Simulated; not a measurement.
Input file:

```yaml
crystal:
  periodic: [false, false, false]
  atoms:
    - {symbol: Cl, position_ang: [0.000000, 0.334515, 1.618034]}
    - {symbol: N, position_ang: [0.000000, 1.033293, -1.756376]}
    - {symbol: Ga, position_ang: [0.000000, -0.386699, -0.430861]}
    - {symbol: H, position_ang: [0.000000, 0.624237, -2.700788]}
basis:
  gaussian: {orbitals: cc-pVDZ}
magnetization: {spin_polarized: false, initial_magnetization: 2}
hamiltonian: {pseudopotentials: {relativity: none}}
correlation: {method: bccd_t, electrons: outside_noble_gas, diis_vectors: 2}
output: {forces: true}
```

```sh
$ dft run in.yaml --threads 1 --pin off --events-out ev --progress --plain --max-ram 2393MiB
```

Output:

```
698 factors; integrals over basis functions are off by at most 1.4e-3 eV
mean field evaluation 1: about -66333.0132 eV, gradient 1.8e1 eV
mean field evaluation 2: about -66333.0401 eV, gradient 1.8e1 eV
mean field evaluation 4: about -66334.4177 eV, gradient 3.4e0 eV
mean field evaluation 8: about -66334.4945 eV, gradient 5.8e-1 eV
mean field evaluation 16: about -66334.5046 eV, gradient 2.3e-6 eV
mean field evaluation 32: about -66328.9966 eV, gradient 2.5e0 eV
mean field evaluation 64: about -66331.0783 eV, gradient 1.6e1 eV
mean field evaluation 96: about -66334.3853 eV, gradient 2.3e0 eV
mean field evaluation 128: about -66333.2416 eV, gradient 1.0e-3 eV
mean field evaluation 160: about -66320.4956 eV, gradient 2.6e1 eV
...
mean field -66334.50457973 eV, -2437.7480801629 hartree, gradient 2.3e-6 eV, S^2 2.000000; 11 other end points of the search recorded, 0 dependent functions left out
...
determinant -66334.50457973 eV, -2437.7480801629 hartree, with singles and doubles -66344.02630054 eV, -2438.0979969487 hartree
determinant -66333.24160095 eV, -2437.7016665489 hartree, with singles and doubles -66342.66507571 eV, -2438.0479728589 hartree
determinant -66329.08577243 eV, -2437.5489426677 hartree, with singles and doubles -66338.78982062 eV, -2437.9055598609 hartree
20 core orbitals not correlated: weight in the atoms' cores, before any rotation towards them, 0.968 or more for the frozen orbitals, at most 0.035 for the correlated occupied ones
reference -66334.50457973 eV, -2437.7480801629 hartree; 9, 7 occupied and 35, 37 virtual orbitals, 698 factors
second order -8.52317143 eV of doubles, -0.11582496 eV of singles
...
cycle  12  -9.51766201 eV  change    1.9e-6 eV  update   2.7e-5
cycle  13  -9.51766038 eV  change    1.6e-6 eV  update   2.0e-5
cycle  14  -9.51765665 eV  change    3.7e-6 eV  update   1.1e-5
cycle  15  -9.51765471 eV  change    1.9e-6 eV  update   6.7e-6
cycle  16  -9.51765309 eV  change    1.6e-6 eV  update   3.8e-6
cycle  17  -9.51765246 eV  change    6.2e-7 eV  update   2.5e-6
cycle  18  -9.51765221 eV  change    2.5e-7 eV  update   1.7e-6
cycle  19  -9.51765220 eV  change    8.3e-9 eV  update   1.3e-6
cycle  20  -9.51765212 eV  change    8.6e-8 eV  update   9.1e-7
cycle  21  -9.51765203 eV  change    9.2e-8 eV  update   6.0e-7
perturbative correction -0.25632574 eV, -0.0094197974 hartree
the calculation of the forces begins
Total energy: -66344.27855750 eV, -2438.1072672209 hartree
Atom 0 at     0.000000     0.334515     1.618034 Å, force     0.000000     0.131602     0.397773 eV/Å
Atom 1 at     0.000000     1.033293    -1.756376 Å, force     0.000000     0.574750     0.201844 eV/Å
Atom 2 at     0.000000    -0.386699    -0.430861 Å, force     0.000000    -0.469042    -0.078299 eV/Å
Atom 3 at     0.000000     0.624237    -2.700788 Å, force    -0.000000    -0.237310    -0.521318 eV/Å
Dipole moment:    -0.000000    -0.314839    -0.551169 e Å
```

Forces (eV/Å):
```
Cl   0.000  0.132  0.398
N    0.000  0.575  0.202
Ga   0.000 -0.469 -0.078
H    0.000 -0.237 -0.521
```

Ran on 1 thread of Arm Neoverse V2, shared host: 21 s wall, 0.3 GiB peak host memory.
